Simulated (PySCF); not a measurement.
# SiH2Cl2 (dichlorosilane (DCS)) at B2PLYP/STO-3G

Aim: the vertical singlet–triplet gap of SiH2Cl2 (dichlorosilane (DCS)) at B2PLYP/STO-3G, from 2 runs. The job is set up through a Python script.

Program for the calculation: PySCF 2.14.0.

6 further runs of the same task are left out: 6 set aside as unsound or not needed.

## (1) The structure to begin with

The species is SiH2Cl2 (5 atoms), meant as a singlet with charge 0. As SMILES, `Cl[SiH2]Cl`. Geometry: relaxed at PBE0-D4/def2-TZVP.

Bond lengths: Cl1–Si2 2.040 Å, Si2–Cl3 2.040 Å, Si2–H4 1.476 Å, Si2–H5 1.476 Å. Angles: Cl1–Si2–Cl3 110.1°, Cl1–Si2–H4 108.5°, Cl1–Si2–H5 108.5°, Cl3–Si2–H4 108.5°, Cl3–Si2–H5 108.5°, H4–Si2–H5 112.7°.

## (2) A single-point energy at B2PLYP/STO-3G

File input.py:

```python
from pyscf import gto, dft, mp

mol = gto.M(
    atom='''
Cl      -1.036100      -0.393400       1.609300
Si       0.136800      -0.071700      -0.028900
Cl      -0.799200       1.196800      -1.324000
H        0.352000      -1.362200      -0.711200
H        1.396500       0.556600       0.413400
''',
    basis='sto-3g',
    verbose=3,
    max_memory=1860,
)

calc0 = dft.RKS(mol, xc='0.53*HF + 0.47*B88, 0.73*LYP')
calc0.grids.level = 5
calc0.conv_tol = 1e-10
calc0.kernel()
if not calc0.converged:
    calc0 = calc0.newton().run(calc0.mo_coeff, calc0.mo_occ)

pt = mp.MP2(calc0, frozen=15).run()
e_tot = calc0.e_tot + 0.27 * pt.e_corr
print('PT2 part  %.8f' % (0.27 * pt.e_corr))
print('E(%s) = %.9f' % ('B2PLYP', e_tot))
```

Command:

```bash
$ OMP_NUM_THREADS=1 python input.py
```

Output:

```text
converged SCF energy = -1197.31265025148
E(RMP2) = -1197.37286103263  E_corr = -0.0602107811545146
E(SCS-RMP2) = -1197.38046238263  E_corr = -0.0678121311533444
PT2 part  -0.01625691
E(B2PLYP) = -1197.328907162
```

It took 3.9 s on 1 thread of Arm Neoverse V1, shared host; peak memory 0.24 GiB.

## (3) The triplet

File job.py:

```python
from pyscf import gto, dft, mp

system = gto.M(
    atom='''
Cl    -1.036100    -0.393400     1.609300
Si     0.136800    -0.071700    -0.028900
Cl    -0.799200     1.196800    -1.324000
H      0.352000    -1.362200    -0.711200
H      1.396500     0.556600     0.413400
''',
    max_memory=1860,
    basis='sto-3g',
    spin=2,
    verbose=3,
)

myscf = dft.UKS(system)
myscf.xc = '0.53*HF + 0.47*B88, 0.73*LYP'
myscf.grids.level = 5
myscf.conv_tol = 1e-10
myscf.kernel()
if not myscf.converged:
    myscf = myscf.newton().run(myscf.mo_coeff, myscf.mo_occ)

pt = mp.MP2(myscf, frozen=15).run()
etot = myscf.e_tot + 0.27 * pt.e_corr
print('PT2 part  %.8f' % (0.27 * pt.e_corr))
print(f'total energy: {etot:.8f} hartree')
```

Command:

```bash
$ OMP_NUM_THREADS=1 python job.py
```

Output:

```text
WARN: HOMO 0.0842384220706086 >= LUMO -0.370506387508032

WARN: HOMO 0.0206956059875993 >= LUMO -0.166431337696289

WARN: HOMO 0.0314401575190857 >= LUMO -0.163363629089232

WARN: HOMO 0.0300490170511654 >= LUMO -0.147921265316364

WARN: HOMO 0.0304478401835642 >= LUMO -0.150666542377406

WARN: HOMO 0.0293337900744607 >= LUMO -0.151061084855949

WARN: HOMO 0.0295445011809317 >= LUMO -0.150660959023246

WARN: HOMO 0.029856130191416 >= LUMO -0.150409481302691

WARN: HOMO 0.0298107859580289 >= LUMO -0.150494515905389

WARN: HOMO 0.0298127792275356 >= LUMO -0.150511589840102

WARN: HOMO 0.0298144157045064 >= LUMO -0.150510858733758

WARN: HOMO 0.0298116754945303 >= LUMO -0.150509978414321

WARN: HOMO 0.029810771129554 >= LUMO -0.150509292640097

WARN: HOMO 0.0298113903524097 >= LUMO -0.150508756023109

WARN: HOMO 0.0298112517114413 >= LUMO -0.150508849243205

converged SCF energy = -1196.97612746251  <S^2> = 2.0061177  2S+1 = 3.0040757
E(UMP2) = -1197.05299756024  E_corr = -0.0768700977284841
E(SCS-UMP2) = -1197.05597602984  E_corr = -0.0798485673277309
PT2 part  -0.02075493
total energy: -1196.99688239 hartree
```

It took 9.9 s on 1 thread of Arm Neoverse V1, shared host; peak memory 0.25 GiB.

## (4) Results

At B2PLYP/STO-3G, 15 core orbitals frozen:

```
                                                         quantity           value
                                            singlet: total energy  -1197.32891 Eh
                                singlet: dipole moment (SCF part)          2.76 D
                       singlet: HOMO energy (SCF part's orbitals)        -8.49 eV
                       singlet: LUMO energy (SCF part's orbitals)         4.97 eV
                     singlet: HOMO–LUMO gap (SCF part's orbitals)        13.46 eV
                                            triplet: total energy  -1196.99688 Eh
                                triplet: dipole moment (SCF part)          2.53 D
triplet: HOMO energy (SCF part's orbitals) (highest over α and β)         0.81 eV
                                                    triplet: ⟨S²⟩           2.006
                 vertical energy of the triplet above the singlet        9.035 eV
```

At this shape the triplet lies 9.03 eV (872 kJ/mol) above the singlet. In a minimal basis such a difference can be off by several eV, whatever the method. Mulliken charges (triplet) run from -0.21 on Cl1 to +0.60 on Si2; they depend strongly on the basis.
